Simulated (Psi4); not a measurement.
# C2H3S (SMILES C=[C]S) at UB3LYP/6-31G(d) (Cartesian functions)

Aim: the vertical doublet–quartet gap of C2H3S at UB3LYP/6-31G* (Cartesian functions), from 2 runs. 

Program for the calculation: Psi4 1.11.

2 further runs of the same task are left out: 2 set aside as unsound or not needed.

### 1 The system as given

The species is C2H3S (6 atoms), meant as a doublet with charge 0. SMILES: `C=[C]S`. Geometry: relaxed at GFN2-xTB.

Bond lengths: C1–C2 1.301 Å, C2–S3 1.692 Å, C1–H4 1.080 Å, C1–H5 1.088 Å, S3–H6 1.342 Å. Angles: C1–C2–S3 137.6°, C2–C1–H4 120.5°, C2–C1–H5 124.4°, C2–S3–H6 95.6°, H4–C1–H5 115.0°.

### 2 Energy and forces at UB3LYP/6-31G(d) (Cartesian functions)

The input, calc.inp:

```
memory 1.6 GB

molecule system {
  0 2
  C     -0.357980     0.138860    -0.976080
  C     -0.265150    -0.162780     0.286270
  S      0.936320    -0.665150     1.366470
  H     -1.323590     0.290760    -1.434170
  H      0.493710     0.303210    -1.632720
  H      0.516690     0.095090     2.390240
  symmetry c1
  no_reorient
  no_com
}

set {
  basis 6-31G*
  reference uks
  puream false
  e_convergence 1e-09
  d_convergence 1e-08
  scf_type pk
  dft_radial_points 99
  dft_spherical_points 590
  maxiter 200
}

energy_value, wavefunction = gradient("b3lyp", return_wfn=True)
```

Launch:

```
$ psi4 calc.inp calc.out -n 1
```

calc.out:

```text
[...]
  Running in c1 symmetry.
[...]
  Nuclear repulsion =   85.843448263747604
[...]
  Multiplicity = 2
[...]
  Nalpha       = 16
  Nbeta        = 15
[...]
    Number of basis functions: 55
[...]
   @UKS iter   1:  -475.87142888559998   -9.69549e-02   1.12978e-02 ADIIS/DIIS
[...]
   @UKS iter  15:  -476.10038889568727   -2.55795e-12   8.23619e-09 DIIS
[...]
   @S^2 Observed:                7.565244283E-01
[...]
    Orbital Energies [Eh]
    ---------------------
    Alpha Occupied:
       1A    -88.908709     2A    -10.225287     3A    -10.190430
       4A     -7.972197     5A     -5.936505     6A     -5.933598
       7A     -5.927913     8A     -0.823795     9A     -0.730047
      10A     -0.547368    11A     -0.467821    12A     -0.431432
      13A     -0.405149    14A     -0.326486    15A     -0.263524
      16A     -0.204277
    Alpha Virtual:
      17A      0.003585    18A      0.035193    19A      0.077109
      20A      0.136088    21A      0.187011    22A      0.288482
      23A      0.303993    24A      0.337147    25A      0.362474
[...]
  @UKS Final Energy:  -476.10038889568727
   => Energetics <=
    Nuclear Repulsion Energy =             85.8434482637476037
    One-Electron Energy =                -823.9736247974433354
    Two-Electron Energy =                 292.3665859728578198
    DFT Exchange-Correlation Energy =     -30.3367983348494050
    Empirical Dispersion Energy =           0.0000000000000000
    VV10 Nonlocal Energy =                  0.0000000000000000
    Total Energy =                       -476.1003888956872743
[...]
 Multipole Moments:
 ------------------------------------------------------------------------------------
     Multipole            Electronic (a.u.)      Nuclear  (a.u.)        Total (a.u.)
 ------------------------------------------------------------------------------------
 L = 1.  Multiply by 2.5417464519 to convert [e a0] to [Debye]
 Dipole X            :        -20.6263065           20.6531003            0.0267938
 Dipole Y            :         19.3268343          -19.0803001            0.2465342
 Dipole Z            :        -32.1451030           32.2160699            0.0709669
 Magnitude           :                                                    0.2579405
[...]
  -Total Gradient:
     Atom            X                  Y                   Z
    ------   -----------------  -----------------  -----------------
       1        0.000687592907    -0.005717461928     0.017358187969
       2        0.007409577648     0.002243294115    -0.009378304551
       3       -0.008708272686     0.005546361375    -0.006015659867
       4        0.006976820953     0.000246789771     0.003413489597
       5       -0.004719140675    -0.000184545528     0.001099736492
       6       -0.001643275915    -0.002134121381    -0.006477661563
[...]
```

Run time: 13 s. Hardware: 1 thread of AMD EPYC 9R45 (Zen 5), shared host; peak memory 0.71 GiB.

### 3 The quartet at the same level

The input, job.in:

```
memory 1600 MB

molecule {
  0 4
  C
  C 1 1.301204
  S 2 1.691963 1 137.63409
  H 1 1.079501 2 120.53846 3 170.51797
  H 1 1.087917 4 115.01666 2 -177.26205
  H 3 1.342445 2 95.55273 1 140.13098
  symmetry c1
  no_reorient
  no_com
}

set {
  basis                6-31G*
  reference            uks
  puream               false
  e_convergence        1e-09
  d_convergence        1e-08
  scf_type             pk
  dft_radial_points    99
  dft_spherical_points 590
  maxiter              200
}

E, wfn = gradient('b3lyp', return_wfn=True)
oeprop(wfn, 'MAYER_INDICES', 'WIBERG_LOWDIN_INDICES', 'MULLIKEN_CHARGES', title='B3LYP')
```

Launch:

```
$ psi4 job.in job.out -n 1
```

job.out:

```text
[...]
  Running in c1 symmetry.
[...]
  Nuclear repulsion =   85.843440213277873
[...]
  Multiplicity = 4
[...]
  Nalpha       = 17
  Nbeta        = 14
[...]
    Number of basis functions: 55
[...]
   @UKS iter   1:  -475.54420305068618    2.30271e-01   1.40450e-02 DIIS/ADIIS
[...]
   @UKS iter  15:  -475.93924477755888   -1.81899e-12   9.40661e-09 DIIS
[...]
   @S^2 Observed:                3.758069132E+00
[...]
  @UKS Final Energy:  -475.93924477755888
   => Energetics <=
    Nuclear Repulsion Energy =             85.8434402132778729
    One-Electron Energy =                -823.7176187585648677
    Two-Electron Energy =                 292.3133961494312416
    DFT Exchange-Correlation Energy =     -30.3784623817031019
    Empirical Dispersion Energy =           0.0000000000000000
    VV10 Nonlocal Energy =                  0.0000000000000000
    Total Energy =                       -475.9392447775588835
[...]
 Multipole Moments:
 ------------------------------------------------------------------------------------
     Multipole            Electronic (a.u.)      Nuclear  (a.u.)        Total (a.u.)
 ------------------------------------------------------------------------------------
 L = 1.  Multiply by 2.5417464519 to convert [e a0] to [Debye]
 Dipole X            :         -0.5378214            0.7978560            0.2600346
 Dipole Y            :         -1.2786424            1.3421596            0.0635172
 Dipole Z            :          2.6900181           -2.6751939            0.0148241
 Magnitude           :                                                    0.2680898
[...]
  -Total Gradient:
     Atom            X                  Y                   Z
    ------   -----------------  -----------------  -----------------
       1        0.002754877666     0.000907087556     0.201518798043
       2        0.000879542745     0.002163474352    -0.204763542403
       3        0.004783523065     0.000413723313     0.009990862215
       4        0.000364699321    -0.004132673344     0.004934349208
       5       -0.001041541564     0.002648376488     0.001950498335
       6       -0.007740146175    -0.002002912573    -0.013631075690
[...]
  Mulliken Charges: (a.u.)
   Center  Symbol    Alpha    Beta     Spin     Total
       1     C     3.69108  2.67883  1.01224 -0.36991
       2     C     3.87577  2.25037  1.62540 -0.12614
       3     S     8.11048  7.84275  0.26773  0.04677
       4     H     0.40265  0.42306 -0.02041  0.17428
       5     H     0.43157  0.40085  0.03072  0.16758
       6     H     0.48845  0.40413  0.08432  0.10741
   Total alpha = 17.00000, Total beta = 14.00000, Total charge = -0.00000
  Mayer Bond Indices:
[...]
```

Run time: 13 s. Hardware: 1 thread of AMD EPYC 9R45 (Zen 5), shared host; peak memory 0.71 GiB.

### 4 Summary of results

Level: UB3LYP/6-31G* (Cartesian functions).

| quantity | value |
| --- | --- |
| doublet: total energy | -476.10039 Eh |
| doublet: dipole moment | 0.66 D |
| doublet: HOMO energy (highest over α and β) | -5.56 eV |
| doublet: LUMO energy (lowest over α and β) | -2.04 eV |
| doublet: ⟨S²⟩ | 0.757 |
| doublet: largest force on an atom | 0.940 eV/Å |
| quartet: total energy | -475.93924 Eh |
| quartet: dipole moment | 0.68 D |
| quartet: HOMO energy (highest over α and β) | -2.56 eV |
| quartet: ⟨S²⟩ | 3.758 |
| quartet: largest force on an atom | 10.530 eV/Å |
| vertical energy of the quartet above the doublet | 4.385 eV |

In words: At this shape the quartet lies 4.38 eV (101 kcal/mol) above the doublet. The largest force (doublet) is 0.94 eV/Å: the shape isn't a stationary point for this species at this level. Mulliken charges (quartet) run from -0.37 on C1 to +0.17 on H4.
